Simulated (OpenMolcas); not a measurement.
**triplet [CF3]−: a chain of runs**

Wanted: the energy (UHF/STO-3G), then a single-point energy (CASSCF(2,2)/STO-3G), then the energy (CASPT2(2,2)/STO-3G), then a single-point energy (SC-NEVPT2(2,2)/STO-3G), then the energy (MRCI(2,2)/STO-3G) of triplet [CF3]−. 

Program for the calculation: OpenMolcas 26.06.

3 further runs of the same task are left out: 1 for a known fault of the program, 2 set aside as unsound or not needed.

## 1. Starting point

[CF3]− has 4 atoms, charge -1, and is taken as a triplet. As SMILES of the parent species, `F[C-](F)F`. The coordinates come from a PBE0-D4/def2-TZVPD relaxation. That shape belongs to the parent species and isn't relaxed for this state.

Bond lengths: F1–C2 1.420 Å, C2–F3 1.420 Å, C2–F4 1.420 Å. Angles: F1–C2–F3 100.0°, F1–C2–F4 100.0°, F3–C2–F4 100.0°.

## 2. The energy at UHF/STO-3G (run 1)

The input, step1.input:

```
* CF3 Hartree-Fock
&GATEWAY
BasLib
$CurrDir
Coord
4
bohr
F     -2.30943430     0.07332137     0.62720010
C     -0.12604473    -0.18991748    -0.90990313
F      1.26649445    -1.95473270     0.55501256
F      1.16917355     2.07132881    -0.27249851
Basis
STO-3G
Group
NoSym
&SEWARD
&SCF
UHF
Charge
-1
Spin
3
Scramble
0.25
PrOrbitals
1 1
```

The basis set STO-3G is read from a file made from the Basis Set Exchange's data (not shown).

The run is started by

```bash
export MOLCAS_MEM=1860
pymolcas step1.input > step1.log
```

What it wrote:

```text
--- Start Module: gateway ---
[...]
--- Stop Module: gateway /rc=_RC_ALL_IS_WELL_ ---
--- Start Module: seward ---
[...]
      Basis functions           20
--- Stop Module: seward /rc=_RC_ALL_IS_WELL_ ---
--- Start Module: scf ---
[...]
       Convergence after  31 Iterations
[...]
::    Total SCF energy                               -331.0075017430
[...]
      Total spin, S                                     1.0041229775
[...]
      Total electronic charge=   34.000000
      Total            charge=   -1.000000
[...]
      Dipole Moment (debye):
      Origin of the operator (angstrom)=    0.0068    0.0102    0.0488
                   X=  3.1456E-01               Y= -2.1882E-02               Z= -1.5238E-01           Total=  3.5020E-01
      Center of Charge (angstrom)
[...]
--- Stop Module: scf /rc=_RC_ALL_IS_WELL_ ---
[...]
```

Run time: 1.8 s. Hardware: 1 thread of Arm Neoverse V2, shared host; peak memory 0.37 GiB.

## 3. A single-point energy at CASSCF(2,2)/STO-3G (run 2)

The input, step2.inp:

```
&gateway
baslib=$CurrDir
coord
4
bohr
F     -2.30943430     0.07332137     0.62720010
C     -0.12604473    -0.18991748    -0.90990313
F      1.26649445    -1.95473270     0.55501256
F      1.16917355     2.07132881    -0.27249851
basis=STO-3G
group=NoSym
&seward
&rasscf
fileorb=$CurrDir/step1.UnaOrb
spin=3
nactel=2 0 0
inactive=16
ras2=2
orblisting=Nothing
orbappear=Compact
```

The basis set STO-3G is read from a file made from the Basis Set Exchange's data (not shown).

The run is started by

```bash
export MOLCAS_MEM=1860
pymolcas step2.inp > step2.log
```

What it wrote:

```text
--- Start Module: gateway ---
[...]
--- Stop Module: gateway /rc=_RC_ALL_IS_WELL_ ---
--- Start Module: seward ---
[...]
      Basis functions           20
--- Stop Module: seward /rc=_RC_ALL_IS_WELL_ ---
--- Start Module: rasscf ---
[...]
      Number of active orbitals                  2
[...]
      Spin quantum number                      1.0
[...]
      Active orbitals                            2
[...]
      Number of CSFs                             1
[...]
      Number of root(s) required                 1
[...]
      Convergence after 13 iterations
[...]
      printout of CI-coefficients larger than  0.05 for root  1
      energy=    -331.003738
      conf/sym  11     Coeff  Weight
             1  uu   1.00000 1.00000
      Natural orbitals and occupation numbers for root  1
      sym 1:   1.000000   1.000000
      ************************************************************************************************************************
      *                                                    Final results                                                     *
[...]
::    RASSCF root number  1 Total energy:   -331.00373791
[...]
      Total electronic charge=   34.000000
      Total            charge=   -1.000000
[...]
      Dipole Moment (debye):
      Origin of the operator (angstrom)=    0.0068    0.0102    0.0488
                   X=  3.2307E-01               Y= -2.4387E-02               Z= -1.6446E-01           Total=  3.6334E-01
      Center of Charge (angstrom)
[...]
--- Stop Module: rasscf /rc=_RC_ALL_IS_WELL_ ---
[...]
```

Wall time 1.6 s (1 thread of Arm Neoverse V2, shared host); peak memory 0.37 GiB.

## 4. The energy at CASPT2(2,2)/STO-3G (run 3)

The input, step3.inp:

```
* CF3 CASPT2

&GATEWAY
  BasLib=$CurrDir
  Coord
  4
  bohr
  F     -2.30943430     0.07332137     0.62720010
  C     -0.12604473    -0.18991748    -0.90990313
  F      1.26649445    -1.95473270     0.55501256
  F      1.16917355     2.07132881    -0.27249851
  Basis=STO-3G
  Group=NoSym

&SEWARD

&RASSCF
  FileOrb=$CurrDir/step2.RasOrb
  Spin=3
  Nactel=2 0 0
  Inactive=16
  Ras2=2
  OrbListing=Nothing
  OrbAppear=Compact

&CASPT2
  Imaginary=0.1
  Frozen=4
```

The basis set STO-3G is read from a file made from the Basis Set Exchange's data (not shown).

The run is started by

```bash
export MOLCAS_MEM=1860
pymolcas step3.inp > step3.log
```

What it wrote:

```text
--- Start Module: gateway ---
[...]
--- Stop Module: gateway /rc=_RC_ALL_IS_WELL_ ---
[...]
      Basis functions           20
[...]
--- Start Module: rasscf ---
[...]
      Number of active orbitals                  2
[...]
      Spin quantum number                      1.0
[...]
      Active orbitals                            2
[...]
      Number of CSFs                             1
[...]
      Number of root(s) required                 1
[...]
      Convergence after  4 iterations
[...]
      printout of CI-coefficients larger than  0.05 for root  1
      energy=    -331.003738
      conf/sym  11     Coeff  Weight
             1  uu   1.00000 1.00000
      Natural orbitals and occupation numbers for root  1
      sym 1:   1.000000   1.000000
      ************************************************************************************************************************
      *                                                    Final results                                                     *
[...]
::    RASSCF root number  1 Total energy:   -331.00373791
[...]
      Total electronic charge=   34.000000
      Total            charge=   -1.000000
[...]
      Dipole Moment (debye):
      Origin of the operator (angstrom)=    0.0068    0.0102    0.0488
                   X=  3.2305E-01               Y= -2.4394E-02               Z= -1.6440E-01           Total=  3.6329E-01
      Center of Charge (angstrom)
[...]
--- Stop Module: rasscf /rc=_RC_ALL_IS_WELL_ ---
--- Start Module: caspt2 ---
[...]
 ###    WARNING: User changed nr of frozen orbitals.                         ###
 ###############################################################################
[...]
      E2 (Variational):          -0.0704167806
      Total energy:            -331.0741546895
[...]
      Reference weight:           0.96714
[...]
::    CASPT2 Root  1     Total energy:   -331.07415469
[...]
--- Stop Module: caspt2 /rc=_RC_ALL_IS_WELL_ ---
[...]
```

Wall time 1.5 s (1 thread of Arm Neoverse V2, shared host); peak memory 0.37 GiB.

## 5. The energy at SC-NEVPT2(2,2)/STO-3G (run 4)

The input, step4.input:

```
* CF3 NEVPT2
&GATEWAY
BasLib=$CurrDir
Coord
4
bohr
F     -2.30943430     0.07332137     0.62720010
C     -0.12604473    -0.18991748    -0.90990313
F      1.26649445    -1.95473270     0.55501256
F      1.16917355     2.07132881    -0.27249851
Basis=STO-3G
Group=NoSym
&SEWARD
&RASSCF
FileOrb=$CurrDir/step2.RasOrb
Spin=3
Nactel=2 0 0
Inactive=16
Ras2=2
OrbListing=Nothing
OrbAppear=Compact
&CASPT2
SC-NEVPT2
Frozen=4
```

The basis set STO-3G is read from a file made from the Basis Set Exchange's data (not shown).

The run is started by

```bash
export MOLCAS_MEM=1860
pymolcas step4.input > step4.log
```

What it wrote:

```text
--- Start Module: gateway ---

                                              &GATEWAY

                       available to each process: 1.9 GB of memory, 1 thread

 Basis Set     1 Label: F.STO-3G
 Basis set is read from library:.
 basistype.tbl is not found

 Basis Set     2 Label: C.STO-3G
 Basis set is read from library:.
 basistype.tbl is not found

 Basis Set     3 Label: F.STO-3G
 Basis set is read from library:.
 basistype.tbl is not found

++    Symmetry information:
      ---------------------

                    Character Table for C1

                             E
                    a        1  x, y, xy, Rz, z, xz, Ry, yz, Rx, I
--

++    Basis set information:
      ----------------------

      Basis set label: F.STO-3G.........

[... 196 lines left out ...]
                                         RASSCF iterations: Energy and convergence statistics
[... 19 lines left out ...]
      printout of CI-coefficients larger than  0.05 for root  1
[... 4 lines left out ...]
      Natural orbitals and occupation numbers for root  1
[... 10 lines left out ...]
      RASSCF energy for state  1                   -331.00373791
[... 13 lines left out ...]
      Von Neumann Entropy (Root   1) =  1.00000
[... 59 lines left out ...]
      Spin density orbitals for root   1 are written to the SPDORB.1 file
[... 74 lines left out ...]
 Compute H0 matrices for state    1
[... 4 lines left out ...]
********************************************************************************
  NEVPT2 EQUATION SOLUTION
--------------------------------------------------------------------------------
 ###############################################################################
 ###    Location: AixRd                                                      ###
 ###    File: LUCIEX                                                         ###
 ###    Premature abort while reading buffer from disk                       ###
 ###    End of file reached                                                  ###
 ###############################################################################

--- Stop Module: caspt2 /rc=-6 ---

.########################.
.# Non-zero return code #.
.########################.

    Timing: Wall=1.30 User=0.98 System=0.31
```

It took 1.5 s on 1 thread of Arm Neoverse V2, shared host; peak memory 0.37 GiB.

The job broke off with an error.

## 6. A single-point energy at MRCI(2,2)/STO-3G (run 5)

The input, step5.input:

```
&GATEWAY
 BasLib=$CurrDir
 Coord
 4
 bohr
 F     -2.30943430     0.07332137     0.62720010
 C     -0.12604473    -0.18991748    -0.90990313
 F      1.26649445    -1.95473270     0.55501256
 F      1.16917355     2.07132881    -0.27249851
 Basis=STO-3G
 Group=NoSym

&SEWARD

&RASSCF
 FileOrb=$CurrDir/step2.RasOrb
 Spin=3
 Nactel=2 0 0
 Inactive=16
 Ras2=2
 OrbListing=Nothing
 OrbAppear=Compact

&MOTRA
 LumOrb
 Frozen=4

&GUGA
 Electrons=26
 Spin=3
 Inactive=12
 Active=2
 CIAll=1

&MRCI
 SDCI
```

The basis set STO-3G is read from a file made from the Basis Set Exchange's data (not shown).

The run is started by

```bash
export MOLCAS_MEM=1860
pymolcas step5.input > step5.log
```

What it wrote:

```text
--- Start Module: gateway ---
[...]
--- Stop Module: gateway /rc=_RC_ALL_IS_WELL_ ---
[...]
      Basis functions           20
[...]
      Number of active orbitals                  2
[...]
      Spin quantum number                      1.0
[...]
      Active orbitals                            2
[...]
      Number of CSFs                             1
[...]
      Number of root(s) required                 1
[...]
      Convergence after  4 iterations
[...]
      printout of CI-coefficients larger than  0.05 for root  1
      energy=    -331.003738
      conf/sym  11     Coeff  Weight
             1  uu   1.00000 1.00000
      Natural orbitals and occupation numbers for root  1
      sym 1:   1.000000   1.000000
      ************************************************************************************************************************
      *                                                    Final results                                                     *
[...]
::    RASSCF root number  1 Total energy:   -331.00373791
[...]
      Dipole Moment (debye):
      Origin of the operator (angstrom)=    0.0068    0.0102    0.0488
                   X=  3.2305E-01               Y= -2.4394E-02               Z= -1.6440E-01           Total=  3.6329E-01
      Center of Charge (angstrom)
[...]
      *** WARNING: Default frozen orbitals is overwritten by user input.
      *** Default values:   4
[...]
--- Start Module: guga ---
[...]
--- Stop Module: guga /rc=_RC_ALL_IS_WELL_ ---
--- Start Module: mrci ---
[...]
       (But an ACPF correction will be computed)
       USE THE DEFAULT ACPF G-VALUE GFAC=   7.6923076923076927E-002
[...]
                      CI ENERGY:  -331.09170726
[...]
                ACPF CORRECTION:    -0.00560378
[...]
      Total electronic charge=   34.000000
      Total            charge=   -1.000000
[...]
     ACPF CORRECTION:     -0.00560378
[...]
  CI State   1     Total energy:   -331.09170726     QDav:     -0.00610316     QACPF:     -0.00560378
[...]
--- Stop Module: mrci /rc=_RC_ALL_IS_WELL_ ---
[...]
```

Wall time 1.9 s (1 thread of Arm Neoverse V2, shared host); peak memory 0.37 GiB.

## 7. Results

| quantity | value |
| --- | --- |
| run 1, UHF/STO-3G: total energy | -331.00750 Eh |
| run 1, UHF/STO-3G: HOMO energy (highest over α and β) | 11.01 eV |
| run 1, UHF/STO-3G: LUMO energy (lowest over α and β) | 17.06 eV |
| run 1, UHF/STO-3G: ⟨S²⟩ | 2.012 |
| run 2, CASSCF(2,2)/STO-3G: total energy | -331.00374 Eh |
| run 3, CASPT2(2,2)/STO-3G: total energy | -331.07415 Eh |
| run 5, MRCI(2,2)/STO-3G: total energy | -331.09171 Eh |
| run 4, SC-NEVPT2(2,2)/STO-3G | no result (crashed) |

Mulliken charges (run 1, UHF/STO-3G) run from -0.36 on F1 to +0.01 on C2; they depend strongly on the basis. The HOMO (run 1, UHF/STO-3G) lies at positive energy, 11.01 eV: the electron is unbound at this level or held by a compact basis; values depend on the basis. Mulliken charges (run 2, CASSCF(2,2)/STO-3G) run from -0.37 on F1 to +0.02 on C2; they depend strongly on the basis. 1 of the 5 runs did not end normally.
